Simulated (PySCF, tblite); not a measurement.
# SiH₃+: Lewis adducts, NMR shifts, part 3 of 4

tblite 0.8.0 and PySCF 2.14.0. Atoms count from 0. Earlier steps stand in the parts before.

## Step 26: Lewis adducts: wB97X-D3(BJ)/ma-def2-TZVP

This step combines the energies above: geometries from PBE0-D3(BJ)/def2-SVP, zero-point and thermal terms from GFN2-xTB.

Job settings and geometry (Å):

```
{"job": {"kind": "la", "atoms": [0], "partners": ["H-", "F-", "Br-", "pyridine"], "geom": {"xc": "PBE0", "basis": "def2-SVP", "d3": "d3bj", "grid": 1}, "level": {"xc": "wB97X", "basis": "ma-def2-TZVP", "d3": "d3bj"}}, "charge": 1, "multiplicity": 1}
Si     0.005064     0.002385    -0.011473
H     -0.144871     1.473657    -0.017700
H     -1.191262    -0.862639     0.076536
H      1.351491    -0.603943    -0.093078
```

Output (the driver's rows laid out field by field):

```text
Lewis adducts, wB97X-D3(BJ)/ma-def2-TZVP // PBE0-D3(BJ)/def2-SVP

row 1
  formula                 H4Si
  charge                  0
  multiplicity            1
  smiles                  [SiH4]
  kept                    yes
  pieces                  1
  point_group             Td
  partner                 H-
  start_atom              0
  bound_to                0 Si 1.493
  nearest                 0 Si 1.493
  parent_bonds_kept       yes
  electronic              1094.35
  enthalpy                1075.75
  free_energy             1043.15
  partner_charge          -0.128

row 2
  formula                 FH3Si
  charge                  0
  multiplicity            1
  smiles                  F[SiH3]
  kept                    yes
  pieces                  1
  point_group             C3v
  partner                 F-
  start_atom              0
  bound_to                0 Si 1.625
  nearest                 0 Si 1.625
  parent_bonds_kept       yes
  electronic              1080.04
  enthalpy                1071.43
  free_energy             1038.5
  partner_charge          -0.548

row 3
  formula                 BrH3Si
  charge                  0
  multiplicity            1
  smiles                  [SiH3]Br
  kept                    yes
  pieces                  1
  point_group             C3v
  partner                 Br-
  start_atom              0
  bound_to                0 Si 2.226
  nearest                 0 Si 2.226
  parent_bonds_kept       yes
  electronic              858.65
  enthalpy                851.87
  free_energy             820.38
  partner_charge          -0.273

row 4
  formula                 C5H8NSi
  charge                  1
  multiplicity            1
  smiles                  [SiH3][n+]1ccccc1
  kept                    yes
  pieces                  1
  point_group             C1
  partner                 pyridine
  start_atom              0
  bound_to                0 Si 1.868
  nearest                 0 Si 1.868
  parent_bonds_kept       yes
  electronic              410.91
  enthalpy                399.58
  free_energy             357.78
  partner_charge          0.469
```

Run time: 96 s. Hardware: 1 thread of Arm Neoverse V1, shared host; peak memory 0.97 GiB.

Some single points behind these values are not shown above.

Energy given off on binding (kJ/mol, gas phase, 298 K for the thermal columns):

| partner | nearest atom | electronic | enthalpy | free energy |
| --- | --- | --- | --- | --- |
| H- | Si0, 1.49 Å | 1094.3 | 1075.8 | 1043.2 |
| F- | Si0, 1.62 Å | 1080.0 | 1071.4 | 1038.5 |
| Br- | Si0, 2.23 Å | 858.6 | 851.9 | 820.4 |
| pyridine | Si0, 1.87 Å | 410.9 | 399.6 | 357.8 |

## Step 27: NMR shifts: GIAO PBE0/pcSseg-1

Job settings and geometry (Å):

```
{"job": {"kind": "nmr", "xc": "PBE0", "basis": "pcSseg-1", "pop": false}, "charge": 1, "multiplicity": 1}
Si     0.005064     0.002385    -0.011473
H     -0.144871     1.473657    -0.017700
H     -1.191262    -0.862639     0.076536
H      1.351491    -0.603943    -0.093078
```

Method: GIAO PBE0/pcSseg-1 NMR shielding, non-relativistic, gas phase.

Standard output:

```text
coarse grid: 3488 points
cycle   1  E = -290.7584730950  dE =  1.113e-01  |g| = 2.349e-01  |ddm| = 1.615e+00
cycle   2  E = -290.7760007294  dE = -1.753e-02  |g| = 1.449e-01  |ddm| = 5.895e-01
cycle   3  E = -290.7806704031  dE = -4.670e-03  |g| = 1.025e-02  |ddm| = 1.773e-01
cycle   4  E = -290.7806913606  dE = -2.096e-05  |g| = 1.020e-03  |ddm| = 1.364e-02
cycle   5  E = -290.7806917099  dE = -3.494e-07  |g| = 8.827e-05  |ddm| = 1.546e-03
final grid: 28048 points
cycle   6  E = -290.7860855827  dE = -1.972e-06  |g| = 4.426e-04  |ddm| = 3.177e-03
cycle   7  E = -290.7860855947  dE = -1.195e-08  |g| = 1.353e-04  |ddm| = 2.752e-04
cycle   8  E = -290.7860855956  dE = -9.060e-10  |g| = 1.376e-05  |ddm| = 4.283e-05
converged SCF energy = -290.7860855956

GIAO shielding tensors (ppm)
atom      isotropic    diamagn.    paramagn.     s11        s22        s33       span
  0 Si     -16.768     874.938    -891.707   -212.488   -212.442    374.626    587.114
  1 H       22.803      25.373      -2.570     22.201     22.630     23.579      1.379
  2 H       22.803      25.376      -2.573     22.200     22.630     23.579      1.379
  3 H       22.804      25.373      -2.569     22.201     22.630     23.580      1.379
```

Run time: 0.46 s. Hardware: 1 thread of Arm Neoverse V1, shared host.

The references, computed at this level on geometries of the same kind, shield at (ppm): 1H TMS 31.27, 29Si TMS 352.0. Their shielding less the atom's gives the shift. The references are single molecules in the gas phase. Atoms listed in one row are averaged.

```csv
atoms,environment,σ (ppm),δ (ppm)
"H1, H2, H3",hydrogen on a silicon,22.80,8.46
Si0,silicon bonded to 3 H,-16.8,368.8
```

## Step 28: NMR shifts (SiH4): GIAO PBE0/pcSseg-1

Job settings and geometry (Å):

```
{"job": {"kind": "nmr", "xc": "PBE0", "basis": "pcSseg-1", "pop": false}, "charge": 0, "multiplicity": 1}
Si    -0.047385     0.018309    -0.312935
H     -0.132878     1.412779     0.213313
H     -1.112575    -0.817318     0.316306
H      1.292183    -0.554789     0.012569
H     -0.236132     0.032849    -1.793799
```

With the program's defaults for keys left out, this is: GIAO PBE0/pcSseg-1 NMR shielding, non-relativistic, gas phase.

Standard output:

```text
coarse grid: 4104 points
cycle   1  E = -291.7283058509  dE = -2.899e-01  |g| = 7.590e-02  |ddm| = 1.703e+00
cycle   2  E = -291.7295384509  dE = -1.233e-03  |g| = 2.894e-02  |ddm| = 1.268e-01
cycle   3  E = -291.7296210416  dE = -8.259e-05  |g| = 5.215e-03  |ddm| = 2.483e-02
cycle   4  E = -291.7296260845  dE = -5.043e-06  |g| = 8.287e-04  |ddm| = 7.676e-03
final grid: 33416 points
cycle   5  E = -291.7349969290  dE = -2.538e-06  |g| = 1.282e-03  |ddm| = 4.408e-03
cycle   6  E = -291.7349970540  dE = -1.250e-07  |g| = 7.580e-04  |ddm| = 1.797e-03
cycle   7  E = -291.7349971466  dE = -9.253e-08  |g| = 3.233e-05  |ddm| = 7.411e-04
cycle   8  E = -291.7349971468  dE = -2.886e-10  |g| = 3.835e-06  |ddm| = 5.166e-05
converged SCF energy = -291.7349971468

GIAO shielding tensors (ppm)
atom      isotropic    diamagn.    paramagn.     s11        s22        s33       span
  0 Si     454.968     878.805    -423.837    454.928    454.975    455.003      0.075
  1 H       27.714      28.529      -0.815     25.404     25.404     32.335      6.931
  2 H       27.714      28.535      -0.820     25.404     25.404     32.335      6.931
  3 H       27.714      28.538      -0.824     25.404     25.404     32.335      6.931
  4 H       27.714      28.397      -0.683     25.404     25.404     32.335      6.931
```

Run time: 0.61 s. Hardware: 1 thread of Arm Neoverse V1, shared host.

The references, computed at this level on geometries of the same kind, shield at (ppm): 1H TMS 31.27, 29Si TMS 352.0. Their shielding less the atom's gives the shift. The references are single molecules in the gas phase. Atoms listed in one row are averaged.

```csv
atoms,environment,σ (ppm),δ (ppm)
"H1, H2, H3, H4",hydrogen on a silicon,27.71,3.55
Si0,silicon bonded to 4 H,455.0,-103.0
```

## Step 29: NMR shifts (SiH₃F): GIAO PBE0/pcSseg-1

Job settings and geometry (Å):

```
{"job": {"kind": "nmr", "xc": "PBE0", "basis": "pcSseg-1", "pop": false}, "charge": 0, "multiplicity": 1}
Si    -0.051546     0.020740    -0.324244
H     -0.131814     1.419005     0.181588
H     -1.113975    -0.817422     0.297219
H      1.292861    -0.555073    -0.043854
F     -0.283118     0.038202    -1.932359
```

With the program's defaults for keys left out, this is: GIAO PBE0/pcSseg-1 NMR shielding, non-relativistic, gas phase.

Standard output:

```text
coarse grid: 4576 points
cycle   1  E = -390.8798248235  dE = -1.071e-01  |g| = 5.125e-01  |ddm| = 1.815e+00
cycle   2  E = -390.8212727973  dE =  5.855e-02  |g| = 8.205e-01  |ddm| = 8.370e-01
cycle   3  E = -390.9216786535  dE = -1.004e-01  |g| = 2.279e-02  |ddm| = 5.178e-01
cycle   4  E = -390.9217602007  dE = -8.155e-05  |g| = 7.909e-03  |ddm| = 2.888e-02
cycle   5  E = -390.9217701020  dE = -9.901e-06  |g| = 6.535e-04  |ddm| = 7.913e-03
final grid: 39648 points
cycle   6  E = -390.9380031453  dE = -6.105e-06  |g| = 9.514e-04  |ddm| = 4.286e-03
cycle   7  E = -390.9380031883  dE = -4.297e-08  |g| = 4.922e-04  |ddm| = 7.967e-04
cycle   8  E = -390.9380032071  dE = -1.879e-08  |g| = 2.034e-04  |ddm| = 3.585e-04
cycle   9  E = -390.9380032128  dE = -5.667e-09  |g| = 3.703e-05  |ddm| = 1.264e-04
cycle  10  E = -390.9380032130  dE = -1.901e-10  |g| = 4.447e-06  |ddm| = 2.585e-05
converged SCF energy = -390.9380032130

GIAO shielding tensors (ppm)
atom      isotropic    diamagn.    paramagn.     s11        s22        s33       span
  0 Si     362.660     876.216    -513.556    316.836    316.940    454.205    137.369
  1 H       26.139      28.238      -2.099     23.472     24.666     30.279      6.807
  2 H       26.139      28.251      -2.113     23.470     24.666     30.280      6.810
  3 H       26.138      28.252      -2.114     23.473     24.665     30.276      6.804
  4 F      420.112     468.226     -48.114    397.284    431.378    431.675     34.392
```

Wall time 1 s (1 thread of Arm Neoverse V1, shared host).

Shifts follow as δ = σ(reference) − σ, with reference shieldings (ppm) from runs at the same level and on the same kind of geometry: 1H TMS 31.27, 29Si TMS 352.0, 19F CFCl3 177.2. The references are single molecules in the gas phase, so shifts against H2O, NH3, PH3, H3PO4 or CFCl3 are not on the usual liquid scales and can be off by tens of ppm. Atoms listed in one row are averaged.

```
     atoms                        environment  σ (ppm)  δ (ppm)
H1, H2, H3  hydrogen on a silicon bonded to F    26.14     5.13
       Si0           silicon bonded to F, 3 H    362.7    -10.7
        F4              fluorine bonded to Si    420.1   -242.9
```

## Step 30: Spectra of the species

Job settings and geometry (Å):

```
{"job": {"kind": "la", "atoms": [0], "partners": ["H-", "F-", "Br-", "pyridine"], "geom": {"xc": "PBE0", "basis": "def2-SVP", "d3": "d3bj", "grid": 1}, "level": {"xc": "wB97X", "basis": "ma-def2-TZVP", "d3": "d3bj"}, "spectra": true}, "charge": 1, "multiplicity": 1}
Si     0.005064     0.002385    -0.011473
H     -0.144871     1.473657    -0.017700
H     -1.191262    -0.862639     0.076536
H      1.351491    -0.603943    -0.093078
```

Standard output:

```text
nmr [SiH3+] +1: GIAO PBE0/pcSseg-1 NMR shielding, non-relativistic, gas phase
nmr [SiH4] +0: GIAO PBE0/pcSseg-1 NMR shielding, non-relativistic, gas phase
nmr F[SiH3] +0: GIAO PBE0/pcSseg-1 NMR shielding, non-relativistic, gas phase
```

Wall time 2.2 s (1 thread of Arm Neoverse V1, shared host).

This step only lists the spectra that were run on the species above.

## Step 31: Single point (SiH₃+): OPBE/ma-def2-TZVP

Geometry: PBE0-D3(BJ)/def2-SVP.

Job settings and geometry (Å):

```
{"job": {"kind": "sp", "xc": "OPBE", "basis": "ma-def2-TZVP", "grid": 2}, "charge": 1, "multiplicity": 1}
Si     0.005064     0.002385    -0.011473
H     -0.144871     1.473657    -0.017700
H     -1.191262    -0.862639     0.076536
H      1.351491    -0.603943    -0.093078
```

Standard output:

```text
coarse grid: 3488 points
cycle   1  E = -290.8782837016  dE =  1.363e-01  |g| = 2.101e-01  |ddm| = 1.331e+00
cycle   2  E = -290.8862624370  dE = -7.979e-03  |g| = 1.803e-01  |ddm| = 5.580e-01
cycle   3  E = -290.8943440753  dE = -8.082e-03  |g| = 1.064e-02  |ddm| = 2.005e-01
cycle   4  E = -290.8943798503  dE = -3.577e-05  |g| = 9.725e-04  |ddm| = 1.477e-02
cycle   5  E = -290.8943801501  dE = -2.999e-07  |g| = 1.339e-04  |ddm| = 1.693e-03
final grid: 28048 points
cycle   6  E = -290.8961064010  dE = -2.194e-05  |g| = 2.264e-03  |ddm| = 1.356e-02
cycle   7  E = -290.8961070245  dE = -6.236e-07  |g| = 8.046e-04  |ddm| = 3.057e-03
cycle   8  E = -290.8961071989  dE = -1.744e-07  |g| = 2.245e-04  |ddm| = 1.315e-03
cycle   9  E = -290.8961072116  dE = -1.265e-08  |g| = 3.858e-05  |ddm| = 2.904e-04
cycle  10  E = -290.8961072118  dE = -2.541e-10  |g| = 1.925e-06  |ddm| = 3.971e-05
converged SCF energy = -290.8961072118
```

Wall time 0.66 s (1 thread of Arm Neoverse V1, shared host).

## Step 32: Single point (SiH4): OPBE/ma-def2-TZVP

Geometry: PBE0-D3(BJ)/def2-SVP.

Job settings and geometry (Å):

```
{"job": {"kind": "sp", "xc": "OPBE", "basis": "ma-def2-TZVP", "grid": 2}, "charge": 0, "multiplicity": 1}
Si    -0.047385     0.018309    -0.312935
H     -0.132878     1.412779     0.213313
H     -1.112575    -0.817318     0.316306
H      1.292183    -0.554789     0.012569
H     -0.236132     0.032849    -1.793799
```

Standard output:

```text
coarse grid: 4104 points
cycle   1  E = -291.8401251678  dE = -2.570e-01  |g| = 9.709e-02  |ddm| = 1.389e+00
cycle   2  E = -291.8434014608  dE = -3.276e-03  |g| = 3.105e-02  |ddm| = 1.615e-01
cycle   3  E = -291.8438589144  dE = -4.575e-04  |g| = 8.951e-03  |ddm| = 5.463e-02
cycle   4  E = -291.8438860192  dE = -2.710e-05  |g| = 2.694e-03  |ddm| = 1.303e-02
cycle   5  E = -291.8438872837  dE = -1.265e-06  |g| = 2.552e-04  |ddm| = 2.051e-03
final grid: 33416 points
cycle   6  E = -291.8445756288  dE = -2.720e-05  |g| = 2.700e-03  |ddm| = 1.583e-02
cycle   7  E = -291.8445763718  dE = -7.430e-07  |g| = 1.407e-03  |ddm| = 4.483e-03
cycle   8  E = -291.8445770902  dE = -7.184e-07  |g| = 5.512e-04  |ddm| = 2.366e-03
cycle   9  E = -291.8445771571  dE = -6.693e-08  |g| = 3.324e-05  |ddm| = 5.285e-04
cycle  10  E = -291.8445771573  dE = -1.740e-10  |g| = 1.712e-06  |ddm| = 3.761e-05
converged SCF energy = -291.8445771573
```

Run time: 0.87 s. Hardware: 1 thread of Arm Neoverse V1, shared host.

## Step 33: Single point (H−): OPBE/aug-cc-pVQZ

Geometry: atom.

Job settings and geometry (Å):

```
{"job": {"kind": "sp", "xc": "OPBE", "basis": "aug-cc-pVQZ", "grid": 2}, "charge": -1, "multiplicity": 1}
H      0.000000     0.000000     0.000000
```

Standard output:

```text
coarse grid: 624 points
cycle   1  E = -0.4691201700  dE = -1.594e-02  |g| = 2.665e-01  |ddm| = 7.060e-01
cycle   2  E = -0.3588002785  dE =  1.103e-01  |g| = 2.141e-01  |ddm| = 4.214e+00
cycle   3  E = -0.5135132478  dE = -1.547e-01  |g| = 1.842e-01  |ddm| = 3.992e+00
cycle   4  E = -0.5090254862  dE =  4.488e-03  |g| = 1.983e-01  |ddm| = 1.022e-01
cycle   5  E = -0.5248198890  dE = -1.579e-02  |g| = 1.167e-01  |ddm| = 3.158e-01
cycle   6  E = -0.5325244602  dE = -7.705e-03  |g| = 6.457e-02  |ddm| = 2.467e-01
cycle   7  E = -0.5350810633  dE = -2.557e-03  |g| = 2.758e-02  |ddm| = 1.513e-01
cycle   8  E = -0.5356958268  dE = -6.148e-04  |g| = 9.619e-04  |ddm| = 1.229e-01
cycle   9  E = -0.5356966022  dE = -7.754e-07  |g| = 5.458e-04  |ddm| = 5.807e-03
final grid: 5376 points
cycle  10  E = -0.5354009651  dE = -2.649e-06  |g| = 9.423e-04  |ddm| = 2.118e-02
cycle  11  E = -0.5354000166  dE =  9.486e-07  |g| = 1.351e-03  |ddm| = 7.379e-03
cycle  12  E = -0.5354016428  dE = -1.626e-06  |g| = 2.332e-04  |ddm| = 7.722e-03
cycle  13  E = -0.5354016889  dE = -4.605e-08  |g| = 2.959e-05  |ddm| = 9.636e-04
cycle  14  E = -0.5354016895  dE = -6.288e-10  |g| = 1.597e-06  |ddm| = 1.157e-04
converged SCF energy = -0.5354016895
```

It took 0.11 s on 1 thread of Arm Neoverse V1, shared host.

## Step 34: Single point (SiH3F): OPBE/ma-def2-TZVP

Geometry: PBE0-D3(BJ)/def2-SVP.

Job settings and geometry (Å):

```
{"job": {"kind": "sp", "xc": "OPBE", "basis": "ma-def2-TZVP", "grid": 2}, "charge": 0, "multiplicity": 1}
Si    -0.051546     0.020740    -0.324244
H     -0.131814     1.419005     0.181588
H     -1.113975    -0.817422     0.297219
H      1.292861    -0.555073    -0.043854
F     -0.283118     0.038202    -1.932359
```

Standard output:

```text
coarse grid: 4576 points
cycle   1  E = -391.0810213616  dE = -6.042e-02  |g| = 5.809e-01  |ddm| = 1.529e+00
cycle   2  E = -390.8421913248  dE =  2.388e-01  |g| = 1.347e+00  |ddm| = 9.178e-01
cycle   3  E = -391.1338930055  dE = -2.917e-01  |g| = 4.156e-02  |ddm| = 6.669e-01
cycle   4  E = -391.1343611892  dE = -4.682e-04  |g| = 1.756e-02  |ddm| = 5.130e-02
cycle   5  E = -391.1344270515  dE = -6.586e-05  |g| = 3.582e-03  |ddm| = 1.175e-02
cycle   6  E = -391.1344297340  dE = -2.682e-06  |g| = 5.753e-04  |ddm| = 3.517e-03
final grid: 39648 points
cycle   7  E = -391.1404858849  dE = -1.995e-05  |g| = 2.268e-02  |ddm| = 2.352e-02
cycle   8  E = -391.1402728641  dE =  2.130e-04  |g| = 4.354e-02  |ddm| = 2.735e-02
cycle   9  E = -391.1405577061  dE = -2.848e-04  |g| = 1.335e-03  |ddm| = 1.894e-02
cycle  10  E = -391.1405580390  dE = -3.330e-07  |g| = 2.474e-04  |ddm| = 1.066e-03
cycle  11  E = -391.1405580552  dE = -1.615e-08  |g| = 5.818e-05  |ddm| = 3.029e-04
cycle  12  E = -391.1405580557  dE = -5.429e-10  |g| = 8.264e-06  |ddm| = 4.496e-05
converged SCF energy = -391.1405580557
```

It took 2 s on 1 thread of Arm Neoverse V1, shared host.

## Step 35: Single point (F−): OPBE/ma-def2-TZVP

Geometry: atom.

Job settings and geometry (Å):

```
{"job": {"kind": "sp", "xc": "OPBE", "basis": "ma-def2-TZVP", "grid": 2}, "charge": -1, "multiplicity": 1}
F      0.000000     0.000000     0.000000
```

Standard output:

```text
coarse grid: 1088 points
cycle   1  E = -99.6571522741  dE =  2.051e-02  |g| = 9.528e-01  |ddm| = 3.257e-01
cycle   2  E = -94.4533867330  dE =  5.204e+00  |g| = 4.146e+00  |ddm| = 3.851e+00
cycle   3  E = -99.8316127919  dE = -5.378e+00  |g| = 8.203e-02  |ddm| = 3.657e+00
cycle   4  E = -99.8330238844  dE = -1.411e-03  |g| = 6.115e-02  |ddm| = 1.365e-01
cycle   5  E = -99.8336877977  dE = -6.639e-04  |g| = 2.284e-02  |ddm| = 3.278e-02
cycle   6  E = -99.8337654298  dE = -7.763e-05  |g| = 8.778e-03  |ddm| = 6.697e-03
cycle   7  E = -99.8337794214  dE = -1.399e-05  |g| = 4.160e-05  |ddm| = 4.532e-03
cycle   8  E = -99.8337794217  dE = -3.290e-10  |g| = 6.359e-07  |ddm| = 2.697e-05
final grid: 11608 points
cycle   9  E = -99.8398134770  dE =  5.124e-05  |g| = 2.601e-02  |ddm| = 1.657e-02
cycle  10  E = -99.8391469534  dE =  6.665e-04  |g| = 6.783e-02  |ddm| = 4.504e-02
cycle  11  E = -99.8399170359  dE = -7.701e-04  |g| = 1.976e-03  |ddm| = 3.481e-02
cycle  12  E = -99.8399177870  dE = -7.511e-07  |g| = 6.622e-05  |ddm| = 1.249e-03
cycle  13  E = -99.8399177879  dE = -9.178e-10  |g| = 2.308e-06  |ddm| = 4.457e-05
converged SCF energy = -99.8399177879
```

Wall time 0.14 s (1 thread of Arm Neoverse V1, shared host).

## Step 36: Single point (SiH₃Br): OPBE/ma-def2-TZVP

Geometry: PBE0-D3(BJ)/def2-SVP.

Job settings and geometry (Å):

```
{"job": {"kind": "sp", "xc": "OPBE", "basis": "ma-def2-TZVP", "grid": 2}, "charge": 0, "multiplicity": 1}
Si     0.020993    -0.036159     0.307692
H     -0.157650     1.394916    -0.062656
H     -1.146701    -0.837424    -0.152254
H      1.277910    -0.569582    -0.286213
Br     0.164135    -0.190321     2.523516
```

Standard output:

```text
coarse grid: 21160 points
cycle   1  E = -2866.1900769230  dE = -1.116e+00  |g| = 2.137e-01  |ddm| = 1.728e+00
cycle   2  E = -2866.1927953736  dE = -2.718e-03  |g| = 1.283e-01  |ddm| = 3.265e-01
cycle   3  E = -2866.1957290099  dE = -2.934e-03  |g| = 7.184e-02  |ddm| = 2.018e-01
cycle   4  E = -2866.1971536332  dE = -1.425e-03  |g| = 4.131e-03  |ddm| = 6.778e-02
cycle   5  E = -2866.1971567692  dE = -3.136e-06  |g| = 1.315e-03  |ddm| = 4.924e-03
final grid: 41120 points
cycle   6  E = -2866.1971085465  dE = -9.602e-08  |g| = 1.264e-03  |ddm| = 2.340e-03
cycle   7  E = -2866.1971084830  dE =  6.348e-08  |g| = 1.461e-03  |ddm| = 2.324e-03
cycle   8  E = -2866.1971090378  dE = -5.547e-07  |g| = 1.713e-04  |ddm| = 1.251e-03
cycle   9  E = -2866.1971090417  dE = -3.928e-09  |g| = 2.091e-05  |ddm| = 1.160e-04
converged SCF energy = -2866.1971090417
```

Wall time 3.6 s (1 thread of Arm Neoverse V1, shared host).

## Step 37: Single point (Br−): OPBE/ma-def2-TZVP

Geometry: atom.

Job settings and geometry (Å):

```
{"job": {"kind": "sp", "xc": "OPBE", "basis": "ma-def2-TZVP", "grid": 2}, "charge": -1, "multiplicity": 1}
Br     0.000000     0.000000     0.000000
```

Standard output:

```text
coarse grid: 7336 points
cycle   1  E = -2574.9237729180  dE = -1.146e+00  |g| = 3.245e-01  |ddm| = 7.807e-01
cycle   2  E = -2574.7659135629  dE =  1.579e-01  |g| = 7.303e-01  |ddm| = 1.580e+00
cycle   3  E = -2574.9762305980  dE = -2.103e-01  |g| = 6.796e-02  |ddm| = 1.023e+00
cycle   4  E = -2574.9771663480  dE = -9.357e-04  |g| = 7.939e-03  |ddm| = 8.564e-02
cycle   5  E = -2574.9771780637  dE = -1.172e-05  |g| = 2.645e-04  |ddm| = 7.977e-03
cycle   6  E = -2574.9771780751  dE = -1.145e-08  |g| = 6.750e-06  |ddm| = 3.900e-04
final grid: 13080 points
cycle   7  E = -2574.9771484429  dE = -2.410e-11  |g| = 1.220e-05  |ddm| = 6.275e-05
converged SCF energy = -2574.9771484429
```

Wall time 0.31 s (1 thread of Arm Neoverse V1, shared host).

(Part 3 of 4 ends here.)
